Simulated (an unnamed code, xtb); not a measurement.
**Two isomers of C5H7O+**

Structure X: `C=C(C)CC#[O+]`, a singlet. Structure Y: `C=C[C@H](C)C#[O+]`, a singlet. Both are isolated ions in the gas phase, relaxed with PBE0-D3(BJ)/def2-SVP; the shapes shown needn't be the lowest conformers.

X (Å):

| atom | x (Å) | y (Å) | z (Å) |
| --- | --- | --- | --- |
| C | 0.2201 | -0.4290 | 1.5594 |
| C | 0.2619 | 0.8490 | 1.1709 |
| C | 0.8451 | 1.9911 | 1.9361 |
| C | -0.3523 | 1.2148 | -0.1930 |
| C | 0.7218 | 1.2450 | -1.1312 |
| O | 1.6160 | 1.2246 | -1.8049 |
| H | 0.6140 | -0.7169 | 2.5378 |
| H | -0.2188 | -1.2229 | 0.9488 |
| H | 1.2635 | 1.6418 | 2.8886 |
| H | 1.6564 | 2.4937 | 1.3816 |
| H | 0.0797 | 2.7535 | 2.1556 |
| H | -0.8456 | 2.2064 | -0.2090 |
| H | -1.0752 | 0.4658 | -0.5695 |

Y (Å):

```
atom    x (Å)    y (Å)    z (Å)
   C   2.7064   0.6339  -0.9262
   C   1.8536  -0.2738  -0.4506
   C   0.6518   0.0977   0.4137
   C   0.4179  -0.8009   1.6427
   C  -0.4618   0.0677  -0.4949
   O  -1.2909   0.0255  -1.2471
   H   3.5814   0.3179  -1.5007
   H   2.5878   1.7082  -0.7520
   H   1.9828  -1.3455  -0.6337
   H   0.7110   1.1640   0.7158
   H   1.3082  -0.6962   2.2778
   H  -0.4656  -0.4884   2.2151
   H   0.3180  -1.8545   1.3494
```

Task: Which of the two would you expect CCSD(T)/def2-SVP + ΔMP2/def2-TZVPP electronic energies to favour?

Result: Too close to call at this level: CCSD(T)/def2-SVP + ΔMP2/def2-TZVPP gives E(Y) − E(X) = +0.36 kcal/mol.

The same difference at several levels:

```tsv
level	geometry	E(Y) − E(X) (kcal/mol)	departure from the last row (kcal/mol)	job, with rough time for the two
GFN2-xTB	GFN2-xTB	+4.94	+4.58	optimisation
HF/STO-3G	GFN2-xTB	−1.10	−1.46	single point, 1 s
r2SCAN-D4/def2-SVP	GFN2-xTB	+1.62	+1.25	single point, 5.7 s
PBE0-D3(BJ)/def2-SVP	PBE0-D3(BJ)/def2-SVP	+1.28	+0.91	optimisation, 1.8 min
HF/def2-SVP	PBE0-D3(BJ)/def2-SVP	−0.53	−0.90	part of the CCSD(T) run
MP2/def2-SVP	PBE0-D3(BJ)/def2-SVP	+0.26	−0.10	part of the CCSD(T) run
CCSD(T)/def2-SVP	PBE0-D3(BJ)/def2-SVP	−0.06	−0.43	single point
CCSD(T)/def2-SVP + ΔMP2/def2-TZVPP	PBE0-D3(BJ)/def2-SVP	+0.36		single point, 47 s
```

As drawn, both hold the same kinds of bond in the same numbers.

The largest departure from CCSD(T)/def2-SVP + ΔMP2/def2-TZVPP is that of GFN2-xTB, 4.58 kcal/mol. The last row adds to CCSD(T) the change of the MP2 difference between the two basis sets, here +0.43 kcal/mol.

With thermal terms from frequencies at re-optimised GFN2-xTB minima (ideal gas, soft modes damped towards free rotors, one conformer each, 298.15 K, 1 atm): on the last row, ΔE + ΔZPE = +0.64, ΔH = +0.74, ΔG = +0.47 kcal/mol.

The correlated steps freeze 6 core orbitals. Mirror images aren't counted in ΔG. Codes used: unnamed code, xtb 6.7.1; the last row on 2 threads of Intel(R) Xeon(R) Processor on a shared host.
